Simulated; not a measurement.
## Molecular dynamics of C3H7NS

Input file:

```yaml
crystal:
  periodic: [false, false, false]
  atoms:
    - { symbol: C, position_ang: [-1.426643, -0.311534, 0.453711] }
    - { symbol: "N", position_ang: [-0.443415, 0.758466, 0.512677] }
    - { symbol: C, position_ang: [0.796463, 0.724111, -0.010924] }
    - { symbol: C, position_ang: [1.195283, -0.541506, -0.708352] }
    - { symbol: S, position_ang: [1.848603, 2.063222, 0.126367] }
    - { symbol: H, position_ang: [-2.311662, -0.001565, 1.0109] }
    - { symbol: H, position_ang: [-1.728663, -0.52836, -0.577146] }
    - { symbol: H, position_ang: [-1.044571, -1.233524, 0.90446] }
    - { symbol: H, position_ang: [-0.695944, 1.619168, 0.978336] }
    - { symbol: H, position_ang: [2.201197, -0.436318, -1.109043] }
    - { symbol: H, position_ang: [0.507317, -0.77412, -1.531427] }
    - { symbol: H, position_ang: [1.179034, -1.39314, -0.01556] }
basis:
  gaussian: { orbitals: "6-31G" }
hamiltonian:
  xc: pbe0
  dispersion: d4
md:
  timestep: 0.5
  n_steps: 173
  ensemble: nve
  temperature: 100.0
  initial_velocities: maxwell_boltzmann
  seed: 824854
```

Command:

```bash
$ dft run input.yaml --threads 1 --pin off --max-ram 2048MiB --backend cpu --events-out ev --progress --plain --runs-dir out
```

It starts from a relaxed structure.

Output, in part (one step line in 6, the closing report, with atoms numbered from 0):

```
md step     0: t =     0.00 fs  T =   100.0 K  F+E_penalty+E_count = -15539.12041793 eV  E_kin = 0.129260 eV  conserved = -15538.99115793 eV  (24 SCF iters)
md step     6: t =     3.00 fs  T =    59.7 K  F+E_penalty+E_count = -15539.06754295 eV  E_kin = 0.077224 eV  conserved = -15538.99031882 eV  (24 SCF iters)
md step    12: t =     6.00 fs  T =    61.4 K  F+E_penalty+E_count = -15539.07023490 eV  E_kin = 0.079346 eV  conserved = -15538.99088911 eV  (29 SCF iters)
md step    18: t =     9.00 fs  T =    42.8 K  F+E_penalty+E_count = -15539.04588091 eV  E_kin = 0.055339 eV  conserved = -15538.99054196 eV  (25 SCF iters)
md step    24: t =    12.00 fs  T =    45.5 K  F+E_penalty+E_count = -15539.04943806 eV  E_kin = 0.058801 eV  conserved = -15538.99063715 eV  (29 SCF iters)
md step    30: t =    15.00 fs  T =    49.1 K  F+E_penalty+E_count = -15539.05430656 eV  E_kin = 0.063410 eV  conserved = -15538.99089646 eV  (29 SCF iters)
md step    36: t =    18.00 fs  T =    24.8 K  F+E_penalty+E_count = -15539.02236871 eV  E_kin = 0.032048 eV  conserved = -15538.99032049 eV  (24 SCF iters)
md step    42: t =    21.00 fs  T =    50.8 K  F+E_penalty+E_count = -15539.05674287 eV  E_kin = 0.065710 eV  conserved = -15538.99103252 eV  (29 SCF iters)
md step    48: t =    24.00 fs  T =    30.7 K  F+E_penalty+E_count = -15539.03003605 eV  E_kin = 0.039722 eV  conserved = -15538.99031375 eV  (24 SCF iters)
md step    54: t =    27.00 fs  T =    57.5 K  F+E_penalty+E_count = -15539.06523462 eV  E_kin = 0.074312 eV  conserved = -15538.99092286 eV  (29 SCF iters)
md step    60: t =    30.00 fs  T =    49.4 K  F+E_penalty+E_count = -15539.05434962 eV  E_kin = 0.063797 eV  conserved = -15538.99055261 eV  (23 SCF iters)
md step    66: t =    33.00 fs  T =    55.8 K  F+E_penalty+E_count = -15539.06285555 eV  E_kin = 0.072145 eV  conserved = -15538.99071022 eV  (29 SCF iters)
md step    72: t =    36.00 fs  T =    53.8 K  F+E_penalty+E_count = -15539.06028645 eV  E_kin = 0.069492 eV  conserved = -15538.99079463 eV  (29 SCF iters)
md step    78: t =    39.00 fs  T =    43.4 K  F+E_penalty+E_count = -15539.04649209 eV  E_kin = 0.056077 eV  conserved = -15538.99041471 eV  (23 SCF iters)
md step    84: t =    42.00 fs  T =    71.2 K  F+E_penalty+E_count = -15539.08291573 eV  E_kin = 0.091971 eV  conserved = -15538.99094501 eV  (29 SCF iters)
md step    90: t =    45.00 fs  T =    55.2 K  F+E_penalty+E_count = -15539.06174813 eV  E_kin = 0.071312 eV  conserved = -15538.99043629 eV  (24 SCF iters)
md step    96: t =    48.00 fs  T =    58.8 K  F+E_penalty+E_count = -15539.06680274 eV  E_kin = 0.075947 eV  conserved = -15538.99085589 eV  (25 SCF iters)
md step   102: t =    51.00 fs  T =    38.4 K  F+E_penalty+E_count = -15539.04015981 eV  E_kin = 0.049640 eV  conserved = -15538.99051939 eV  (22 SCF iters)
md step   108: t =    54.00 fs  T =    49.2 K  F+E_penalty+E_count = -15539.05438767 eV  E_kin = 0.063649 eV  conserved = -15538.99073842 eV  (29 SCF iters)
md step   114: t =    57.00 fs  T =    53.2 K  F+E_penalty+E_count = -15539.05955246 eV  E_kin = 0.068811 eV  conserved = -15538.99074171 eV  (29 SCF iters)
md step   120: t =    60.00 fs  T =    48.1 K  F+E_penalty+E_count = -15539.05274187 eV  E_kin = 0.062192 eV  conserved = -15538.99055017 eV  (23 SCF iters)
md step   126: t =    63.00 fs  T =    59.3 K  F+E_penalty+E_count = -15539.06747364 eV  E_kin = 0.076683 eV  conserved = -15538.99079030 eV  (30 SCF iters)
md step   132: t =    66.00 fs  T =    53.7 K  F+E_penalty+E_count = -15539.05992868 eV  E_kin = 0.069418 eV  conserved = -15538.99051078 eV  (24 SCF iters)
md step   138: t =    69.00 fs  T =    61.8 K  F+E_penalty+E_count = -15539.07069417 eV  E_kin = 0.079884 eV  conserved = -15538.99081025 eV  (30 SCF iters)
md step   144: t =    72.00 fs  T =    46.1 K  F+E_penalty+E_count = -15539.05011433 eV  E_kin = 0.059544 eV  conserved = -15538.99056999 eV  (23 SCF iters)
md step   150: t =    75.00 fs  T =    47.7 K  F+E_penalty+E_count = -15539.05245940 eV  E_kin = 0.061697 eV  conserved = -15538.99076237 eV  (30 SCF iters)
md step   156: t =    78.00 fs  T =    38.1 K  F+E_penalty+E_count = -15539.03984225 eV  E_kin = 0.049193 eV  conserved = -15538.99064928 eV  (23 SCF iters)
md step   162: t =    81.00 fs  T =    35.1 K  F+E_penalty+E_count = -15539.03598632 eV  E_kin = 0.045336 eV  conserved = -15538.99065082 eV  (23 SCF iters)
md step   168: t =    84.00 fs  T =    39.9 K  F+E_penalty+E_count = -15539.04224637 eV  E_kin = 0.051586 eV  conserved = -15538.99065995 eV  (23 SCF iters)
md step   173: t =    86.50 fs  T =    49.1 K  F+E_penalty+E_count = -15539.05417170 eV  E_kin = 0.063495 eV  conserved = -15538.99067714 eV  (25 SCF iters)
Total energy: -15539.05419191 eV, -571.0497088036 hartree
Atom 0 at    -1.442605    -0.298530     0.504614 Å, force     0.092147     0.300326    -0.736634 eV/Å
Atom 1 at    -0.433799     0.757020     0.509675 Å, force     0.058284    -0.221333    -0.204104 eV/Å
Atom 2 at     0.783896     0.716733    -0.066155 Å, force     0.430689     0.081126     0.743745 eV/Å
Atom 3 at     1.229886    -0.547963    -0.746668 Å, force     0.469986     0.211593     0.482423 eV/Å
Atom 4 at     1.835242     2.061460     0.140139 Å, force    -0.037595    -0.123812    -0.231684 eV/Å
Atom 5 at    -2.389677     0.138897     0.825673 Å, force    -0.025862    -0.084601    -0.048420 eV/Å
Atom 6 at    -1.566154    -0.708925    -0.520296 Å, force     0.001262     0.187995     0.549093 eV/Å
Atom 7 at    -1.178661    -1.105686     1.180262 Å, force     0.056199    -0.319747     0.214087 eV/Å
Atom 8 at    -0.598698     1.596591     1.050949 Å, force    -0.187410    -0.027936    -0.093309 eV/Å
Atom 9 at     2.305954    -0.472784    -0.976200 Å, force    -0.489787    -0.021515     0.105125 eV/Å
Atom 10 at     0.693325    -0.671312    -1.673123 Å, force    -0.349192    -0.238293    -0.617526 eV/Å
Atom 11 at     1.059574    -1.438615    -0.114929 Å, force    -0.018721     0.256197    -0.162797 eV/Å
Dipole moment:    -0.895041    -0.803943     0.055111 e Å
```

The run went to its last step. The conserved energy stayed within 0.077 meV per atom of its start (net change 0.04 meV per atom), so the integration is sound. The temperature averaged 0.49 of the 100 K drawn at the start: a run that starts near a minimum puts about half its kinetic energy into the potential. A run of 0.086 ps of so small a system gives no equilibrium averages. Limits of this set-up: no polarisation functions.

The same pairs are bonded in the first frame and the last. Pairs count as bonded within 1.25 times the sum of covalent radii (0.12 Å more for H–H).

Last frame:

```xyz
12
Properties=species:S:1:pos:R:3
C -1.443 -0.298 0.505
N -0.434 0.757 0.510
C 0.784 0.717 -0.066
C 1.230 -0.548 -0.747
S 1.835 2.062 0.140
H -2.390 0.139 0.826
H -1.566 -0.709 -0.520
H -1.179 -1.106 1.180
H -0.599 1.597 1.051
H 2.306 -0.473 -0.976
H 0.693 -0.671 -1.673
H 1.060 -1.439 -0.115
```

The run took 9.6 min on 1 thread of Arm Neoverse V2 (shared host), peak memory 0.24 GiB.
